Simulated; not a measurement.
Input for the program: R-B2PLYP/def2-TZVPPD on C2H6 (SMILES CC). Files ending in .json are basis or fitting sets from the Basis Set Exchange.

Input:
```yaml
crystal:
  periodic: [false, false, false]
  atoms:
    - {symbol: C, position_ang: [-0.75664643, 0.26139751, 3.97729770]}
    - {symbol: C, position_ang: [0.71475931, -0.14237335, 3.95384654]}
    - {symbol: H, position_ang: [-0.91904783, 1.20309868, 3.44756739]}
    - {symbol: H, position_ang: [-1.11755793, 0.39779030, 4.99852047]}
    - {symbol: H, position_ang: [-1.38543665, -0.50029351, 3.51017230]}
    - {symbol: H, position_ang: [1.07345510, -0.27796016, 2.93214604]}
    - {symbol: H, position_ang: [0.87473963, -1.08078155, 4.48825271]}
    - {symbol: H, position_ang: [1.33988921, 0.61779187, 4.42623825]}
basis:
  gaussian:
    orbitals: def2-TZVPPD.json
hamiltonian:
  xc: {name: B2PLYP}
magnetization: {spin_polarized: false}
correlation: {electrons: outside_noble_gas}
scf: {lower_state_search: off}
```

The head of its log:

```
WARN dft: RAYON_NUM_THREADS=1 ignored (pool sized by the plan → 1); use --threads N
Functional definition: B2PLYP
these checks for a lower state are left out or cut short: stability, starts, cluster_reference, orbital_swaps, neighbouring_geometries, increment
integrals: 0.22 GiB planned
979 factors; integrals over basis functions are off by at most 1.0e-3 eV
mean field: 0.66 GiB planned
mean field evaluation 1: about -2163.2948 eV, gradient 4.3e1 eV
mean field evaluation 2: about -2163.2923 eV, gradient 4.3e1 eV
mean field evaluation 4: about -2167.4850 eV, gradient 1.6e0 eV
mean field evaluation 8: about -2167.4926 eV, gradient 4.0e-2 eV
mean field evaluation 16: about -2167.4926 eV, gradient 7.3e-6 eV
mean field -2167.49262855 eV, -79.6538849201 hartree, gradient 7.3e-6 eV, S^2 0.000000; 0 other end points of the search recorded, 0 dependent functions left out
2 core orbitals not correlated
reference -2167.49277302 eV, -79.6538902291 hartree; 7, 7 occupied and 167, 167 virtual orbitals, 979 factors
```

Predict the final total energy.

-79.7739 hartree.
